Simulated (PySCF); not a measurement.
**One shape, several levels: doublet SiH3Cl+**

We compute a comparison of 3 runs (NEVPT2(3,3)/STO-3G, UCISD/STO-3G, ROCCSD(T)/STO-3G) of doublet SiH3Cl+. Input form: a Python script.

The results are computed with PySCF 2.14.0.

10 further runs of the same task are left out: 1 that didn't finish, 9 set aside as unsound or not needed.

## Step 1: The molecule

SiH3Cl+: 5 atoms, total charge +1, spin state doublet. SMILES of the parent species: `[H][Si]([H])([H])Cl`. The shape is that of a GFN2-xTB optimisation. That shape belongs to the parent species and isn't relaxed for this state.

Bond lengths: Si1–Cl2 2.010 Å, Si1–H3 1.458 Å, Si1–H4 1.458 Å, Si1–H5 1.458 Å. Angles: Cl2–Si1–H3 108.3°, Cl2–Si1–H4 108.2°, Cl2–Si1–H5 108.0°, H3–Si1–H4 110.8°, H3–Si1–H5 110.8°, H4–Si1–H5 110.7°.

## Step 2: The energy at NEVPT2(3,3)/STO-3G (run 1)

job.py

```python
import numpy
from pyscf import gto, scf, mp, mcscf, mrpt

mol = gto.Mole()
mol.atom = [
    ('Si', (0.000290, 0.001940, -0.129410)),
    ('Cl', (0.010690, -0.020840, 1.880630)),
    ('H', (1.382330, 0.011210, -0.594910)),
    ('H', (-0.700750, 1.203700, -0.566480)),
    ('H', (-0.692550, -1.196020, -0.589840)),
]
mol.spin = 1
mol.max_memory = 1860
mol.charge = 1
mol.basis = 'sto-3g'
mol.verbose = 4
mol.build()

myscf = scf.ROHF(mol)
myscf.conv_tol = 1e-10
myscf.kernel()
if not myscf.converged:
    myscf = myscf.newton().run(myscf.mo_coeff, myscf.mo_occ)

pt = mp.MP2(scf.addons.convert_to_uhf(myscf)).run()
noons, natorbs = mcscf.addons.make_natural_orbitals(pt)
print('natural occupations', numpy.round(noons[:40], 4))
cas = mcscf.CASSCF(myscf, 3, 3)
cas.fix_spin_(ss=0.75)
cas.natorb = True
cas.kernel(natorbs)
e_pt2 = mrpt.NEVPT(cas).kernel()
e_final = cas.e_tot + e_pt2
print('E = %.10f Eh' % e_final)
```

On the command line:

```sh
OMP_NUM_THREADS=1 python job.py
```

The program printed:

```text
PySCF version 2.14.0

[INPUT] num. atoms = 5
[INPUT] num. electrons = 33
[INPUT] charge = 1
[INPUT] spin (= nelec alpha-beta = 2S) = 1
[INPUT] symmetry False subgroup None
[INPUT] Mole.unit = angstrom
[INPUT] Symbol           X                Y                Z      unit          X                Y                Z       unit  Magmom
[INPUT]  1 Si     0.000290000000   0.001940000000  -0.129410000000 AA    0.000548020576   0.003666068682  -0.244549457780 Bohr   0.0
[INPUT]  2 Cl     0.010690000000  -0.020840000000   1.880630000000 AA    0.020201172272  -0.039381892436   3.553875641641 Bohr   0.0
[INPUT]  3 H      1.382330000000   0.011210000000  -0.594910000000 AA    2.612225113770   0.021183829856  -1.124216968765 Bohr   0.0
[INPUT]  4 H     -0.700750000000   1.203700000000  -0.566480000000 AA   -1.324225581789   2.274663336139  -1.070492055044 Bohr   0.0
[INPUT]  5 H     -0.692550000000  -1.196020000000  -0.589840000000 AA   -1.308729827568  -2.260150239502  -1.114636057313 Bohr   0.0

[... 90 lines left out ...]
converged SCF energy = -741.623701494048
[... 33 lines left out ...]
sorting_mo_energy = False
[... 36 lines left out ...]
1-step CASSCF converged in  11 macro (163 JK  35 micro) steps
[... 2 lines left out ...]
Natural orbital (expansion on meta-Lowdin AOs) in CAS space
[... 10 lines left out ...]
CASSCF energy = -741.640517340356
[... 2 lines left out ...]
******** <class 'pyscf.mrpt.nevpt2.NEVPT'> ********
NEVPT2 (2e+1e, 3o), ncore = 15, nvir = 3
root = 0
Natural occ [1.9737694  1.00039864 0.02583196]
Natural orbital (expansion on meta-Lowdin AOs) in CAS space
               #1        #2        #3
0 Si 1s         -0.00014   0.00001  -0.00097
0 Si 2s         -0.00068  -0.00015   0.00625
0 Si 3s         -0.31496   0.00173  -0.41297
[... 17 lines of this table left out ...]
4 H 1s          -0.69486  -0.20033   0.68440
<CAS-nat-orb|mo-hf>  16     15       0.84835522
<CAS-nat-orb|mo-hf>  17     17      -0.97233633
<CAS-nat-orb|mo-hf>  18     19      -0.73040429
<CAS-nat-orb|mo-hf>  18     20       0.60423900
Sr    (-1)',   E = -0.00006302343550
Si    (+1)',   E = -0.00029848860032
Sijrs (0)  ,   E = -0.02647998531707
Sijr  (+1) ,   E = -0.00325064204021
Srsi  (-1) ,   E = -0.00178565867320
Srs   (-2) ,   E = -0.00035365911703
Sij   (+2) ,   E = -0.00044329970746
Sir   (0)' ,   E = -0.00396275161060
Nevpt2 Energy = -0.036637508501401
E = -741.6771548489 Eh
```

Run time: 1.6 s. Hardware: 1 thread of Arm Neoverse V1, shared host; peak memory 0.12 GiB.

## Step 3: A single-point energy at UCISD/STO-3G (run 2)

calc.py

```python
from pyscf import gto, ci

mol = gto.M(
    atom=[
    ('Si', (0.000290, 0.001940, -0.129410)),
    ('Cl', (0.010690, -0.020840, 1.880630)),
    ('H', (1.382330, 0.011210, -0.594910)),
    ('H', (-0.700750, 1.203700, -0.566480)),
    ('H', (-0.692550, -1.196020, -0.589840)),
],
    charge=1,
    max_memory=1860,
    verbose=3,
    basis='sto-3g',
    spin=1,
)

mf = mol.UHF()
mf.conv_tol = 1e-10
mf.kernel()
if not mf.converged:
    mf = mf.newton().run(mf.mo_coeff, mf.mo_occ)

cisd = ci.CISD(mf, frozen=10)
cisd.kernel()
etot = cisd.e_tot
print('Final energy', etot)
```

On the command line:

```sh
OMP_NUM_THREADS=1 python calc.py
```

The program printed:

```text
converged SCF energy = -741.624449402243  <S^2> = 0.75346565  2S+1 = 2.0034627
E(UCISD) = -741.6884595335424  E_corr = -0.06401013129928956
Final energy -741.6884595335424
```

It took 0.99 s on 1 thread of Arm Neoverse V1, shared host; peak memory 0.12 GiB.

## Step 4: The energy at ROCCSD(T)/STO-3G (run 3)

run.py

```python
from pyscf import gto, scf, cc

mol = gto.M(
    atom=[
    ('Si', (0.000290, 0.001940, -0.129410)),
    ('Cl', (0.010690, -0.020840, 1.880630)),
    ('H', (1.382330, 0.011210, -0.594910)),
    ('H', (-0.700750, 1.203700, -0.566480)),
    ('H', (-0.692550, -1.196020, -0.589840)),
],
    spin=1,
    basis='sto-3g',
    charge=1,
    max_memory=1860,
    verbose=3,
)

calc0 = scf.ROHF(mol)
calc0.conv_tol = 1e-10
calc0.kernel()
if not calc0.converged:
    calc0 = calc0.newton().run(calc0.mo_coeff, calc0.mo_occ)

mycc = cc.CCSD(calc0, frozen=10)
mycc.kernel()
e_t = mycc.ccsd_t()
e_final = mycc.e_tot + e_t
print('E = %.10f Eh' % e_final)
```

On the command line:

```sh
OMP_NUM_THREADS=1 python run.py
```

The program printed:

```text
converged SCF energy = -741.623701494048

WARN: RCCSD method does not support ROHF method. ROHF object is converted to UHF object and UCCSD method is called.

E(UCCSD) = -741.6908595611939  E_corr = -0.06715806714591471
UCCSD(T) correction = -0.000803568083481097
E = -741.6916631293 Eh
```

Wall time 1.3 s (1 thread of Arm Neoverse V1, shared host); peak memory 0.12 GiB.

## Step 5: Overview of the runs

```tsv
run	level	active selection	frozen core orbitals	energy (Eh)	wall time
1	NEVPT2(3,3)/STO-3G	mp2 natural orbitals	–	-741.677155	1.6 s
2	UCISD/STO-3G	–	10	-741.688460	0.99 s
3	ROCCSD(T)/STO-3G	–	10	-741.691663	1.3 s
```

## Step 6: Results

| quantity | value |
| --- | --- |
| run 3: total energy | -741.69166 Eh |
| run 3: correlation energy (10 core orbitals frozen) | -68.0 mEh |
| run 3: (T) correction | -0.80 mEh |
| run 3: ⟨S²⟩ of the reference determinant | 0.750 |
| run 3: T1 diagnostic | 0.026 |

In words: In runs 1, 2, 3 the basis is minimal, so the values are rough. All runs together took 3.9 s, the longest 1.6 s.
